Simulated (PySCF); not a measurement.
**Atomic charges against the basis set**

Species: isoxazole, C3H3NO.
Structure used (PBE0-D3(BJ)/def2-SVP), in Å, numbered top down from 1:
```xyz
8
C3H3NO angstrom
C      0.7500   -0.2081    0.1030
C     -0.4482   -0.9240    0.3726
N     -1.5099   -0.2278    0.0610
O     -1.0484    0.9587   -0.4197
C      0.2840    0.9699   -0.3952
H      1.7797   -0.5190    0.2542
H     -0.5706   -1.9258    0.7843
H      0.7636    1.8760   -0.7601
```

PBE0 throughout (PySCF), one geometry, spherical d and f functions. Isolated species at its PBE0-D3(BJ)/def2-SVP geometry, gas phase. The first 7 of 8 kinds of atom are listed.

Mulliken charges (e):

```csv
basis,functions,C1,C2,N3,O4,C5,H6,H7
STO-3G,28,-0.128,-0.034,-0.123,-0.062,+0.011,+0.106,+0.112
6-31G,51,-0.252,-0.031,-0.109,-0.394,+0.121,+0.208,+0.223
pcSseg-0,51,-0.380,+0.042,-0.189,-0.483,+0.180,+0.269,+0.278
6-31G*,76,-0.297,+0.004,-0.130,-0.318,+0.128,+0.196,+0.204
def2-SVP,85,-0.152,+0.043,-0.048,-0.198,+0.176,+0.053,+0.058
cc-pVDZ,85,-0.191,+0.129,-0.119,-0.136,+0.201,+0.022,+0.040
pcSseg-1,100,-0.299,+0.112,-0.133,-0.276,+0.224,+0.115,+0.124
aug-cc-pVDZ,142,+0.839,+0.385,-0.212,-0.528,+0.481,-0.387,-0.255
"6-311+G(2d,p)",153,-0.209,+0.081,-0.335,+0.009,+0.053,+0.120,+0.133
def2-TZVP,173,-0.169,-0.080,-0.109,-0.083,-0.005,+0.147,+0.142
cc-pVTZ,192,-0.236,-0.050,-0.078,-0.078,+0.035,+0.136,+0.129
IGLO-III,205,-0.164,+0.106,-0.229,-0.121,+0.112,+0.097,+0.091
```

IAO charges (e):

```json
{"basis": "STO-3G", "functions": "28", "C1": "-0.214", "C2": "-0.109", "N3": "-0.088", "O4": "-0.030", "C5": "-0.034", "H6": "+0.157", "H7": "+0.159"}
{"basis": "6-31G", "functions": "51", "C1": "-0.245", "C2": "-0.076", "N3": "-0.119", "O4": "-0.134", "C5": "+0.011", "H6": "+0.183", "H7": "+0.188"}
{"basis": "pcSseg-0", "functions": "51", "C1": "-0.250", "C2": "-0.071", "N3": "-0.117", "O4": "-0.135", "C5": "+0.023", "H6": "+0.179", "H7": "+0.184"}
{"basis": "6-31G*", "functions": "76", "C1": "-0.249", "C2": "-0.050", "N3": "-0.127", "O4": "-0.138", "C5": "+0.042", "H6": "+0.172", "H7": "+0.173"}
{"basis": "def2-SVP", "functions": "85", "C1": "-0.251", "C2": "-0.051", "N3": "-0.123", "O4": "-0.134", "C5": "+0.042", "H6": "+0.170", "H7": "+0.171"}
{"basis": "cc-pVDZ", "functions": "85", "C1": "-0.255", "C2": "-0.054", "N3": "-0.121", "O4": "-0.134", "C5": "+0.038", "H6": "+0.173", "H7": "+0.174"}
{"basis": "pcSseg-1", "functions": "100", "C1": "-0.256", "C2": "-0.051", "N3": "-0.127", "O4": "-0.140", "C5": "+0.039", "H6": "+0.175", "H7": "+0.177"}
{"basis": "aug-cc-pVDZ", "functions": "142", "C1": "-0.259", "C2": "-0.051", "N3": "-0.132", "O4": "-0.139", "C5": "+0.040", "H6": "+0.178", "H7": "+0.179"}
{"basis": "6-311+G(2d,p)", "functions": "153", "C1": "-0.259", "C2": "-0.050", "N3": "-0.133", "O4": "-0.140", "C5": "+0.041", "H6": "+0.178", "H7": "+0.179"}
{"basis": "def2-TZVP", "functions": "173", "C1": "-0.259", "C2": "-0.050", "N3": "-0.131", "O4": "-0.141", "C5": "+0.042", "H6": "+0.177", "H7": "+0.178"}
{"basis": "cc-pVTZ", "functions": "192", "C1": "-0.260", "C2": "-0.051", "N3": "-0.129", "O4": "-0.139", "C5": "+0.041", "H6": "+0.177", "H7": "+0.178"}
{"basis": "IGLO-III", "functions": "205", "C1": "-0.260", "C2": "-0.051", "N3": "-0.132", "O4": "-0.141", "C5": "+0.041", "H6": "+0.179", "H7": "+0.180"}
```

Hirshfeld charges (e):

| basis | functions | C1 | C2 | N3 | O4 | C5 | H6 | H7 |
| --- | --- | --- | --- | --- | --- | --- | --- | --- |
| STO-3G | 28 | -0.073 | -0.002 | -0.124 | +0.027 | +0.021 | +0.047 | +0.050 |
| 6-31G | 51 | -0.088 | -0.009 | -0.123 | -0.038 | +0.025 | +0.071 | +0.078 |
| pcSseg-0 | 51 | -0.093 | -0.012 | -0.114 | -0.023 | +0.023 | +0.066 | +0.073 |
| 6-31G* | 76 | -0.089 | -0.006 | -0.124 | -0.030 | +0.029 | +0.066 | +0.073 |
| def2-SVP | 85 | -0.094 | -0.010 | -0.114 | -0.018 | +0.026 | +0.065 | +0.070 |
| cc-pVDZ | 85 | -0.095 | -0.013 | -0.109 | -0.013 | +0.022 | +0.064 | +0.069 |
| pcSseg-1 | 100 | -0.092 | -0.009 | -0.115 | -0.029 | +0.028 | +0.066 | +0.073 |
| aug-cc-pVDZ | 142 | -0.093 | -0.013 | -0.113 | -0.035 | +0.027 | +0.070 | +0.076 |
| 6-311+G(2d,p) | 153 | -0.092 | -0.012 | -0.117 | -0.036 | +0.028 | +0.070 | +0.076 |
| def2-TZVP | 173 | -0.093 | -0.012 | -0.115 | -0.031 | +0.027 | +0.069 | +0.075 |
| cc-pVTZ | 192 | -0.094 | -0.012 | -0.114 | -0.026 | +0.025 | +0.068 | +0.073 |
| IGLO-III | 205 | -0.092 | -0.013 | -0.115 | -0.033 | +0.027 | +0.069 | +0.076 |

ESP-fitted charges (e):

```json
{"basis": "STO-3G", "functions": "28", "C1": "-0.463", "C2": "+0.381", "N3": "-0.367", "O4": "-0.039", "C5": "+0.293", "H6": "+0.161", "H7": "+0.008"}
{"basis": "6-31G", "functions": "51", "C1": "-0.562", "C2": "+0.414", "N3": "-0.408", "O4": "-0.145", "C5": "+0.327", "H6": "+0.230", "H7": "+0.061"}
{"basis": "pcSseg-0", "functions": "51", "C1": "-0.637", "C2": "+0.464", "N3": "-0.434", "O4": "-0.155", "C5": "+0.371", "H6": "+0.252", "H7": "+0.059"}
{"basis": "6-31G*", "functions": "76", "C1": "-0.486", "C2": "+0.292", "N3": "-0.360", "O4": "-0.061", "C5": "+0.190", "H6": "+0.220", "H7": "+0.091"}
{"basis": "def2-SVP", "functions": "85", "C1": "-0.508", "C2": "+0.334", "N3": "-0.375", "O4": "-0.069", "C5": "+0.228", "H6": "+0.217", "H7": "+0.074"}
{"basis": "cc-pVDZ", "functions": "85", "C1": "-0.486", "C2": "+0.297", "N3": "-0.356", "O4": "-0.049", "C5": "+0.180", "H6": "+0.216", "H7": "+0.085"}
{"basis": "pcSseg-1", "functions": "100", "C1": "-0.536", "C2": "+0.337", "N3": "-0.383", "O4": "-0.071", "C5": "+0.223", "H6": "+0.232", "H7": "+0.086"}
{"basis": "aug-cc-pVDZ", "functions": "142", "C1": "-0.506", "C2": "+0.335", "N3": "-0.391", "O4": "-0.043", "C5": "+0.184", "H6": "+0.224", "H7": "+0.082"}
{"basis": "6-311+G(2d,p)", "functions": "153", "C1": "-0.490", "C2": "+0.299", "N3": "-0.381", "O4": "-0.040", "C5": "+0.158", "H6": "+0.229", "H7": "+0.098"}
{"basis": "def2-TZVP", "functions": "173", "C1": "-0.493", "C2": "+0.305", "N3": "-0.379", "O4": "-0.039", "C5": "+0.171", "H6": "+0.224", "H7": "+0.091"}
{"basis": "cc-pVTZ", "functions": "192", "C1": "-0.485", "C2": "+0.305", "N3": "-0.374", "O4": "-0.037", "C5": "+0.167", "H6": "+0.219", "H7": "+0.087"}
{"basis": "IGLO-III", "functions": "205", "C1": "-0.481", "C2": "+0.311", "N3": "-0.385", "O4": "-0.037", "C5": "+0.166", "H6": "+0.218", "H7": "+0.088"}
```

Question: Which scheme is steadiest as the basis changes?

Answer: Largest range over the bases for any column: Hirshfeld 0.06 e, IAO 0.11 e, ESP-fitted 0.21 e, Mulliken 1.22 e. Hirshfeld charges move least and Mulliken charges most, counted in e. Without the minimal STO-3G basis the ranges are Hirshfeld 0.02, IAO 0.03, ESP-fitted 0.21, Mulliken 1.22 e.

Question: How much do the charges still move between the two largest bases, cc-pVTZ and IGLO-III?

Answer: At most, over all atoms: Mulliken 0.156 e, IAO 0.004 e, Hirshfeld 0.007 e, ESP-fitted 0.010 e.

Question: What do the same runs give for the total energy, the frontier levels and the dipole moment?

Answer: 
```json
{"basis": "STO-3G", "energy (Eh)": "-242.6337", "HOMO (eV)": "-5.97", "LUMO (eV)": "2.44", "μ (D)": "2.29"}
{"basis": "6-31G", "energy (Eh)": "-245.6637", "HOMO (eV)": "-7.93", "LUMO (eV)": "-0.34", "μ (D)": "3.42"}
{"basis": "pcSseg-0", "energy (Eh)": "-245.1604", "HOMO (eV)": "-8.28", "LUMO (eV)": "-0.65", "μ (D)": "3.55"}
{"basis": "6-31G*", "energy (Eh)": "-245.7555", "HOMO (eV)": "-7.60", "LUMO (eV)": "-0.08", "μ (D)": "2.91"}
{"basis": "def2-SVP", "energy (Eh)": "-245.5762", "HOMO (eV)": "-7.84", "LUMO (eV)": "-0.36", "μ (D)": "2.90"}
{"basis": "cc-pVDZ", "energy (Eh)": "-245.7788", "HOMO (eV)": "-7.68", "LUMO (eV)": "-0.22", "μ (D)": "2.76"}
{"basis": "pcSseg-1", "energy (Eh)": "-245.7313", "HOMO (eV)": "-7.91", "LUMO (eV)": "-0.48", "μ (D)": "3.00"}
{"basis": "aug-cc-pVDZ", "energy (Eh)": "-245.7944", "HOMO (eV)": "-7.85", "LUMO (eV)": "-0.57", "μ (D)": "2.95"}
{"basis": "6-311+G(2d,p)", "energy (Eh)": "-245.8302", "HOMO (eV)": "-7.86", "LUMO (eV)": "-0.57", "μ (D)": "3.00"}
{"basis": "def2-TZVP", "energy (Eh)": "-245.8532", "HOMO (eV)": "-7.83", "LUMO (eV)": "-0.48", "μ (D)": "2.91"}
{"basis": "cc-pVTZ", "energy (Eh)": "-245.8448", "HOMO (eV)": "-7.79", "LUMO (eV)": "-0.41", "μ (D)": "2.85"}
{"basis": "IGLO-III", "energy (Eh)": "-245.8557", "HOMO (eV)": "-7.85", "LUMO (eV)": "-0.55", "μ (D)": "2.93"}
```

The dipole is fixed by the density alone, so its range of 1.26 D shows that the density itself changes with the basis, not only its division among atoms.

Cost: 12 timed runs behind this (inputs of 8 atoms) took 1.8 to 16 s of wall time each (median 5.4 s), on one thread of Intel Xeon Platinum 8488C or Intel Xeon Platinum 8581C (where recorded). Of these: PBE0/STO-3G NMR shielding, 1.8 s; PBE0/6-31G NMR shielding, 3.8 s; PBE0/pcSseg-1 NMR shielding, 4.9 s; PBE0/aug-cc-pVDZ NMR shielding, 7.9 s; PBE0/6-311+G(2d,p) NMR shielding, 13 s; PBE0/def2-TZVP NMR shielding, 16 s. The times give a sense of scale, and aren't a controlled comparison. Some hosts were shared, so the times are rough.
